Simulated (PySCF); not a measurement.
Molecule: trans 3-Chloropropionitrile (N#CCCCl, C₃H₄ClN).

Atom-mapped SMILES (the numbers label the heavy atoms): `[N:1]#[C:2][CH2:3][CH2:4][Cl:5]`; H(Xn) means a hydrogen on atom n.

Spin–spin couplings on one PBE0-D3(BJ)/def2-SVP geometry, PySCF 2.14.0 with density-fitted response routines, gas phase, non-relativistic, equivalent pairs averaged; isotopes ¹³C, ¹H, ¹⁵N; functional B3LYP.

Task: How do the couplings (Hz) change with the basis set? Times are CPU seconds on shared hosts with different chips, so compare them loosely. Far from the basis limit: pcJ-0, 6-31G*, def2-TZVP, cc-pVTZ.

Result: 
```
basis set  functions  ¹J(C4,H(C4))  ¹J(C3,H(C3))  ¹J(C2,C3)  ¹J(C3,C4)  ¹J(N1,C2)  ²J(H(C3),H(C3))  ²J(H(C4),H(C4))  core-s
    pcJ-0         81         135.8         125.8       47.7       27.5        5.0            -17.4            -11.4     6.5
   6-31G*         82         165.8         160.4       76.0       51.0      -18.7            -18.9            -13.3     7.6
    pcJ-1        179         161.3         144.7       65.6       40.1      -18.5            -18.4            -11.9      42
def2-TZVP        185         152.5         136.5       61.7       38.5      -15.0            -15.5            -10.2      22
  cc-pVTZ        210         142.8         126.1       55.0       31.0      -46.3            -15.1             -9.5      26
```

The Fermi-contact term samples the wavefunction at the nucleus, which is why sets with added tight s functions (names with J) are made for couplings.

Hardware used for the timed runs behind this: one thread of Arm Neoverse N1 or Arm Neoverse V2. The machines were shared with other jobs.
